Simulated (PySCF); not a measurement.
## Assigning NMR signals

Bonds (- single, = double, # triple, : aromatic): C1:C2 1.398 Å, C2:N3 1.327 Å, N3:N4 1.317 Å, N4:C5 1.329 Å, C5:N6 1.333 Å, N6:C1 1.322 Å. C1 carries H7; C2 carries H8; C5 carries H9.

PySCF 2.14.0 with density-fitted response routines calculation with J: B3LYP/pcJ-1, GIAO PBE0/pcSseg-1 shieldings and geometry from PBE0-D3(BJ)/def2-SVP; relativity neglected, in vacuum, a single conformation.

Chemical shifts δ = σref − σ; ¹³C (184.41 ppm), ¹H (31.27 ppm) vs TMS, all at this level.

Q: Assign these signals to the numbered atoms. ¹³C{¹H} NMR (computed): δ 164.8 (CH), 157.4 (CH), 151.9 (CH).

A: 
164.8 → C5, aromatic CH between two ring heteroatoms
157.4 → C2, aromatic CH next to a ring nitrogen: the adjacent pyridine-type nitrogen withdraws density from it
151.9 → C1, aromatic CH next to a ring nitrogen

Q: Assign these signals to the numbered atoms. ¹H NMR (500 MHz, computed): δ 9.91 (d, J = 2.5 Hz, 1H), 9.44 (t, J = 2.7 Hz, 1H), 8.44 (d, J = 2.9 Hz, 1H).

A: 
```tsv
δ (ppm)	atoms	environment	reason
9.91	H9	hydrogen on an aromatic CH between two ring heteroatoms	the ring current deshields protons in the ring plane
9.44	H8	hydrogen on an aromatic CH next to a ring nitrogen	ring current plus the neighbouring ring nitrogen
8.44	H7	hydrogen on an aromatic CH next to a ring nitrogen	–
```

Multiplet labels drop couplings under 1 Hz and merge nearly equal ones. Unscaled 3J(H,H) at this level run about 10 % above measured values. Shifts are as computed. Against solution values, carbons near 30 ppm lie about +2 ppm off and those near 130 ppm about +5 ppm. Of 1211 compounds with measured shifts, 218 miss one by over three times the rms of a fit or turn the order of signals round; such compounds aren't used in these exercises.

Wall-clock times with 9 atoms in the input: PBE0/pcSseg-1 NMR shielding, 15 s; B3LYP/pcJ-1 indirect spin-spin coupling, 51 s. They ran on one thread of Arm Neoverse N1. This isn't a like-for-like benchmark. The hosts were shared with other jobs.
